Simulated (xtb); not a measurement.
xtb input (GFN2-xTB):

```bash
xtb mol.xyz --gfn 2 --sp --chrg 1 --uhf 1
```
mol.xyz:
```
7

C     -1.14659696     0.19791697    -0.22441083
C      0.29908017     0.28010746     0.19941501
O      1.10260842    -0.59140783     0.04547012
H     -1.30678397     1.04312765    -0.90390711
H     -1.73428594     0.36827811     0.68517969
H     -1.36107743    -0.76000289    -0.68891824
H      0.66638069     1.21171322     0.69385963
```

End of the output:

```
         :::::::::::::::::::::::::::::::::::::::::::::::::::::
         ::                     SUMMARY                     ::
         :::::::::::::::::::::::::::::::::::::::::::::::::::::
         :: total energy              -9.799117200298 Eh    ::
         :: gradient norm              0.073645572050 Eh/a0 ::
         :: HOMO-LUMO gap              3.857791526706 eV    ::
         ::.................................................::
         :: SCC energy                -9.918610567198 Eh    ::
         :: -> isotropic ES            0.136264006403 Eh    ::
         :: -> anisotropic ES         -0.013823034059 Eh    ::
         :: -> anisotropic XC          0.006432511617 Eh    ::
         :: -> dispersion             -0.001462950698 Eh    ::
         :: repulsion energy           0.119493366900 Eh    ::
         :: add. restraining           0.000000000000 Eh    ::
         :: total charge               1.000000000005 e     ::
         :::::::::::::::::::::::::::::::::::::::::::::::::::::

           -------------------------------------------------
          |                Property Printout                |
           -------------------------------------------------

    * Orbital Energies and Occupations

         #    Occupation            Energy/Eh            Energy/eV
      -------------------------------------------------------------
         1        2.0000           -1.0319874             -28.0818
         2        2.0000           -0.9263013             -25.2059
         3        2.0000           -0.8893738             -24.2011
         4        2.0000           -0.8553439             -23.2751
         5        2.0000           -0.8430356             -22.9402
         6        2.0000           -0.7949907             -21.6328
         7        2.0000           -0.7398848             -20.1333
         8        2.0000           -0.7305889             -19.8803
         9        1.0000           -0.6995899             -19.0368 (HOMO)
        10                         -0.5578187             -15.1790 (LUMO)
        11                         -0.2029724              -5.5232
        12                         -0.0992539              -2.7008
        13                         -0.0756509              -2.0586
Note: The following floating-point exceptions are signalling: IEEE_DENORMAL
normal termination of xtb
        14                         -0.0444459              -1.2094
        15                          0.0032736               0.0891
        16                          0.3214210               8.7463
      -------------------------------------------------------------
                  HL-Gap            0.1417712 Eh            3.8578 eV
             Fermi-level           -0.6718969 Eh          -18.2832 eV

     #   Z          covCN         q      C6AA      α(0)
     1   6 C        3.749    -0.125    22.954     6.833
     2   6 C        2.752     0.244    22.911     7.838
     3   8 O        0.856     0.015    14.909     5.177
     4   1 H        0.924     0.197     1.116     1.652
     5   1 H        0.924     0.197     1.116     1.652
     6   1 H        0.925     0.195     1.126     1.659
     7   1 H        0.920     0.277     0.780     1.381

 Mol. C6AA /au·bohr⁶  :        304.294408
 Mol. C8AA /au·bohr⁸  :       6843.881275
 Mol. α(0) /au        :         26.192472

Wiberg/Mayer (AO) data.
largest (>0.10) Wiberg bond orders for each atom

 ---------------------------------------------------------------------------
     #   Z sym  total        # sym  WBO       # sym  WBO       # sym  WBO
 ---------------------------------------------------------------------------
     1   6 C    3.862 --     2 C    0.964     6 H    0.917     5 H    0.891
                             4 H    0.891     3 O    0.159
     2   6 C    3.862 --     3 O    2.074     1 C    0.964     7 H    0.752
     3   8 O    2.420 --     2 C    2.074     1 C    0.159
     4   1 H    0.961 --     1 C    0.891
     5   1 H    0.961 --     1 C    0.891
     6   1 H    0.961 --     1 C    0.917
     7   1 H    0.892 --     2 C    0.752
 ---------------------------------------------------------------------------

Topologies differ in total number of bonds
Writing topology from bond orders to xtbtopo.mol

molecular dipole:
                 x           y           z       tot (Debye)
 q only:       -0.842       0.945       0.175
   full:       -0.793       1.085       0.247       3.473
molecular quadrupole (traceless):
                xx          xy          yy          xz          yz          zz
 q only:        2.345       0.376      -0.376       1.567       1.168      -1.969
  q+dip:        1.332       1.295       0.313       1.662       1.672      -1.645
   full:        1.360       1.575      -0.228       1.593       1.207      -1.132

           -------------------------------------------------
          | TOTAL ENERGY               -9.799117200298 Eh   |
          | GRADIENT NORM               0.073645572050 Eh/α |
          | HOMO-LUMO GAP               3.857791526706 eV   |
           -------------------------------------------------

------------------------------------------------------------------------
------------------------------------------------------------------------
 total:
 SCF:
```
